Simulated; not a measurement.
in.yaml

```yaml
crystal:
  periodic: [false, false, false]
  atoms:
    - {symbol: Ge, position_ang: [0.000000, 0.000000, 0.188400]}
    - {symbol: As, position_ang: [0.000000, 0.000000, -1.902600]}
    - {symbol: H, position_ang: [0.000000, 0.000000, 1.714200]}
basis:
  gaussian: {orbitals: cc-pVTZ}
magnetization: {spin_polarized: true, initial_magnetization: 0}
correlation: {method: ccsd_t, electrons: outside_noble_gas}
```

```sh
$ dft run in.yaml --threads 1 --pin off --events-out ev --progress --plain --max-ram 2393MiB
```

The program prints:

```
648 factors; integrals over basis functions are off by at most 1.0e-3 eV
mean field evaluation 1: about -117285.0649 eV, gradient 1.0e1 eV
mean field evaluation 2: about -117285.0675 eV, gradient 1.0e1 eV
mean field evaluation 4: about -117286.0150 eV, gradient 1.4e0 eV
mean field evaluation 8: about -117286.0395 eV, gradient 8.0e-4 eV
mean field evaluation 16: about -117286.0363 eV, gradient 3.9e-1 eV
mean field evaluation 32: about -117286.0407 eV, gradient 1.6e-2 eV
mean field evaluation 64: about -117286.0395 eV, gradient 6.8e-6 eV
mean field evaluation 96: about -117283.9048 eV, gradient 5.4e-4 eV
mean field evaluation 128: about -117283.9048 eV, gradient 6.6e-3 eV
mean field evaluation 160: about -117283.9048 eV, gradient 1.2e-3 eV
mean field evaluation 192: about -117280.3421 eV, gradient 1.3e1 eV
mean field evaluation 224: about -117282.5750 eV, gradient 1.8e0 eV
mean field evaluation 256: about -117283.9048 eV, gradient 5.4e-3 eV
mean field evaluation 288: about -117283.3110 eV, gradient 5.1e0 eV
mean field evaluation 320: about -117278.5570 eV, gradient 1.2e1 eV
mean field evaluation 352: about -117282.5306 eV, gradient 1.8e0 eV
mean field evaluation 384: about -117281.7800 eV, gradient 7.8e0 eV
mean field -117286.27596672 eV, -4310.1911422839 hartree, gradient 2.3e-6 eV, S^2 0.791902; 5 other end points of the search recorded, 0 dependent functions left out
determinant -117286.27596672 eV, -4310.1911422839 hartree, with singles and doubles -117292.95183688 eV, -4310.4364759871 hartree
determinant -117283.90479544 eV, -4310.1040033464 hartree, with singles and doubles -117290.00947620 eV, -4310.3283462265 hartree
determinant -117286.03951795 eV, -4310.1824529517 hartree, with singles and doubles -117293.05724116 eV, -4310.4403495230 hartree
28 core orbitals not correlated: weight in the atoms' cores, before any rotation towards them, 0.999 or more for the frozen orbitals, at most 0.001 for the correlated occupied ones
reference -117286.27596672 eV, -4310.1911422839 hartree; 5, 5 occupied and 67, 67 virtual orbitals, 648 factors
second order -5.44386709 eV of doubles, -0.00000000 eV of singles
cycle   1  -6.60810110 eV  change   -3.5e-1 eV  update   3.1e-2
cycle   2  -6.62958013 eV  change   -2.1e-2 eV  update   9.3e-3
cycle   3  -6.63601087 eV  change   -6.4e-3 eV  update   5.2e-3
cycle   4  -6.64672807 eV  change   -1.1e-2 eV  update   3.3e-3
cycle   5  -6.65590721 eV  change   -9.2e-3 eV  update   1.9e-3
cycle   6  -6.65993624 eV  change   -4.0e-3 eV  update   7.8e-4
cycle   7  -6.66111859 eV  change   -1.2e-3 eV  update   2.7e-4
cycle   8  -6.66158903 eV  change   -4.7e-4 eV  update   1.1e-4
cycle   9  -6.66158525 eV  change    3.8e-6 eV  update   3.7e-5
cycle  10  -6.66158684 eV  change   -1.6e-6 eV  update   1.4e-5
cycle  11  -6.66158758 eV  change   -7.3e-7 eV  update   5.3e-6
perturbative correction -0.45146620 eV, -0.0165910767 hartree
Total energy: -117293.38902050 eV, -4310.4525421887 hartree
```

Ran on 1 thread of Arm Neoverse V1, shared host: 31 s wall, 0.3 GiB peak host memory.
